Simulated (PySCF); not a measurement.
**One shape, several levels: doublet [CF3]2+**

Aim: a comparison of 6 runs (UHF/STO-3G, UHF/3-21G, UB3LYP/6-31G*, U-wB97M-V/def2-SVPD, UB2PLYP/def2-SVPD, USCS-MP2/def2-SVPD) of doublet [CF3]2+. The job is set up through a Python script.

The results are computed with PySCF 2.14.0.

1 further run of the same task is left out (set aside as unsound or not needed).

## (1) Starting point

[CF3]2+: 4 atoms, total charge +2, spin state doublet. As SMILES of the parent species, `F[C+](F)F`. The shape is that of a PBE0-D4/def2-TZVP optimisation. That shape belongs to the parent species and isn't relaxed for this state.

Bond lengths: F1–C2 1.230 Å, C2–F3 1.230 Å, C2–F4 1.230 Å. Angles: F1–C2–F3 120.0°, F1–C2–F4 120.0°, F3–C2–F4 120.0°.

## (2) The energy at UHF/STO-3G (run 1)

Input file job.py:

```python
from pyscf import gto, scf

mol = gto.M(
    atom='''
F      1.320163    -0.216563     1.899931
C      0.000000     0.000000     0.000000
F     -1.151788    -1.839459    -0.830346
F     -0.168186     2.056022    -1.069585
''',
    max_memory=1860,
    spin=1,
    basis='sto-3g',
    verbose=4,
    charge=2,
    unit='bohr',
)

mf = scf.UHF(mol)
mf.conv_tol = 1e-10
mf.kernel()
if not mf.converged:
    mf = mf.newton().run(mf.mo_coeff, mf.mo_occ)

e_final = mf.e_tot
print('E(%s) = %.9f' % ('HF', e_final))
```

The run is started by

```bash
$ OMP_NUM_THREADS=1 python job.py
```

Output:

```text
PySCF version 2.14.0

[INPUT] num. atoms = 4
[INPUT] num. electrons = 31
[INPUT] charge = 2
[INPUT] spin (= nelec alpha-beta = 2S) = 1
[INPUT] symmetry False subgroup None
[INPUT] Mole.unit = bohr
[INPUT] Symbol           X                Y                Z      unit          X                Y                Z       unit  Magmom
[INPUT]  1 F      0.698600174300  -0.114600204328   1.005400187520 AA    1.320163000000  -0.216563000000   1.899931000000 Bohr   0.0
[INPUT]  2 C      0.000000000000   0.000000000000   0.000000000000 AA    0.000000000000   0.000000000000   0.000000000000 Bohr   0.0
[INPUT]  3 F     -0.609499961411  -0.973399783222  -0.439400180379 AA   -1.151788000000  -1.839459000000  -0.830346000000 Bohr   0.0
[INPUT]  4 F     -0.089000198396   1.087999987550  -0.566000007142 AA   -0.168186000000   2.056022000000  -1.069585000000 Bohr   0.0

nuclear repulsion = 130.092786725965
number of shells = 12
number of NR pGTOs = 60
number of NR cGTOs = 20
basis = sto-3g
ecp = {}

[... 73 lines left out ...]
converged SCF energy = -330.287969177785  <S^2> = 0.76343409  2S+1 = 2.0133893
E(HF) = -330.287969178
```

Run time: 0.5 s. Hardware: 1 thread of Arm Neoverse V2, shared host; peak memory 0.1 GiB.

## (3) A single-point energy at UHF/3-21G (run 2)

Input file calc.py:

```python
from pyscf import gto

mol = gto.M(
    atom='''
F      0.698600    -0.114600     1.005400
C      0.000000     0.000000     0.000000
F     -0.609500    -0.973400    -0.439400
F     -0.089000     1.088000    -0.566000
''',
    max_memory=1860,
    charge=2,
    basis='3-21g',
    spin=1,
    verbose=4,
)

calc0 = mol.UHF()
calc0.conv_tol = 1e-10
calc0.kernel()
if not calc0.converged:
    calc0 = calc0.newton().run(calc0.mo_coeff, calc0.mo_occ)

etot = calc0.e_tot
print('Final energy', etot)
```

The run is started by

```bash
$ OMP_NUM_THREADS=1 python calc.py
```

Output:

```text
PySCF version 2.14.0

[INPUT] num. atoms = 4
[INPUT] num. electrons = 31
[INPUT] charge = 2
[INPUT] spin (= nelec alpha-beta = 2S) = 1
[INPUT] symmetry False subgroup None
[INPUT] Mole.unit = angstrom
[INPUT] Symbol           X                Y                Z      unit          X                Y                Z       unit  Magmom
[INPUT]  1 F      0.698600000000  -0.114600000000   1.005400000000 AA    1.320162670621  -0.216562613875   1.899930645638 Bohr   0.0
[INPUT]  2 C      0.000000000000   0.000000000000   0.000000000000 AA    0.000000000000   0.000000000000   0.000000000000 Bohr   0.0
[INPUT]  3 F     -0.609500000000  -0.973400000000  -0.439400000000 AA   -1.151788072922  -1.839459409652  -0.830345659134 Bohr   0.0
[INPUT]  4 F     -0.089000000000   1.088000000000  -0.566000000000 AA   -0.168185625086   2.056022023527  -1.069584986504 Bohr   0.0

nuclear repulsion = 130.09279207813
number of shells = 20
number of NR pGTOs = 60
number of NR cGTOs = 36
basis = 3-21g
ecp = {}

[... 77 lines left out ...]
converged SCF energy = -332.951176137805  <S^2> = 0.77698779  2S+1 = 2.0268081
Final energy -332.95117613780474
```

Run time: 0.62 s. Hardware: 1 thread of Arm Neoverse V2, shared host; peak memory 0.12 GiB.

Runs 3 to 5 aren't shown in full; the table further down has their settings and results.

## (4) The energy at USCS-MP2/def2-SVPD (run 6)

Input file input.py:

```python
from pyscf import gto, scf, mp

mol = gto.M(
    atom='F 0.698600 -0.114600 1.005400; C 0.000000 0.000000 -0.000000; F -0.609500 -0.973400 -0.439400; F -0.089000 1.088000 -0.566000',
    charge=2,
    spin=1,
    max_memory=1860,
    verbose=4,
    basis='def2-svpd',
)

hf = scf.UHF(mol)
hf.conv_tol = 1e-10
hf.kernel()
if not hf.converged:
    hf = hf.newton().run(hf.mo_coeff, hf.mo_occ)

pt = mp.MP2(hf, frozen=4).run()
energy = hf.e_tot + 1.2 * pt.e_corr_os + pt.e_corr_ss / 3
print('Final energy', energy)
```

The run is started by

```bash
$ OMP_NUM_THREADS=1 python input.py
```

Output:

```text
PySCF version 2.14.0

[INPUT] num. atoms = 4
[INPUT] num. electrons = 31
[INPUT] charge = 2
[INPUT] spin (= nelec alpha-beta = 2S) = 1
[INPUT] symmetry False subgroup None
[INPUT] Mole.unit = angstrom
[INPUT] Symbol           X                Y                Z      unit          X                Y                Z       unit  Magmom
[INPUT]  1 F      0.698600000000  -0.114600000000   1.005400000000 AA    1.320162670621  -0.216562613875   1.899930645638 Bohr   0.0
[INPUT]  2 C      0.000000000000   0.000000000000   0.000000000000 AA    0.000000000000   0.000000000000   0.000000000000 Bohr   0.0
[INPUT]  3 F     -0.609500000000  -0.973400000000  -0.439400000000 AA   -1.151788072922  -1.839459409652  -0.830345659134 Bohr   0.0
[INPUT]  4 F     -0.089000000000   1.088000000000  -0.566000000000 AA   -0.168185625086   2.056022023527  -1.069584986504 Bohr   0.0

nuclear repulsion = 130.09279207813
number of shells = 35
number of NR pGTOs = 129
number of NR cGTOs = 89
basis = def2-svpd
ecp = {}

[... 77 lines left out ...]
converged SCF energy = -334.572342505431  <S^2> = 0.78649794  2S+1 = 2.0361709
[... 1 line left out ...]
******** <class 'pyscf.mp.ump2.UMP2'> ********
nocc = (np.int64(12), np.int64(11)), nmo = (85, 85)
frozen orbitals 4
E(UMP2) = -335.303922323437  E_corr = -0.731579818005586
E(SCS-UMP2) = -335.263399652459  E_corr = -0.691057147027737
E_corr(same-spin) = -0.215583039898808
E_corr(oppo-spin) = -0.515996778106779
Final energy -335.2633996524591
```

Run time: 2.6 s. Hardware: 1 thread of Arm Neoverse V2, shared host; peak memory 0.22 GiB.

## (5) Overview of the runs

| run | level | integration grid | nlc grid | energy (Eh) | HOMO energy (eV) | LUMO energy (eV) | ⟨S²⟩ | wall time |
| --- | --- | --- | --- | --- | --- | --- | --- | --- |
| 1 | UHF/STO-3G | – | – | -330.287969 | -32.91 | -24.70 | 0.763 | 0.5 s |
| 2 | UHF/3-21G | – | – | -332.951176 | -35.20 | -26.24 | 0.777 | 0.62 s |
| 3 | UB3LYP/6-31G* (spherical functions) | 5 | – | -336.302288 | -31.88 | -28.81 | 0.755 | 11 s |
| 4 | U-wB97M-V/def2-SVPD | 5 | 1 | -335.975719 | -34.53 | -26.52 | 0.756 | 65 s |
| 5 | UB2PLYP/def2-SVPD | 5 | – | -335.816238 | -33.26 | -27.51 | 0.764 | 20 s |
| 6 | USCS-MP2/def2-SVPD | – | – | -335.263400 | -34.79 | -25.20 | 0.786 | 2.6 s |

## (6) Outcome

| quantity | value |
| --- | --- |
| run 6: total energy | -335.26340 Eh |
| run 6: HOMO energy (Hartree–Fock orbitals) (highest over α and β) | -34.79 eV |
| run 6: LUMO energy (Hartree–Fock orbitals) (lowest over α and β) | -25.20 eV |
| run 6: correlation energy (4 core orbitals frozen) | -691.1 mEh |
| run 6: ⟨S²⟩ of the reference determinant | 0.786 |

What this shows: Totals of different functionals can't be ranked against each other. In run 1 the basis is minimal, so the values are rough. All runs together took 99 s, the longest 65 s.
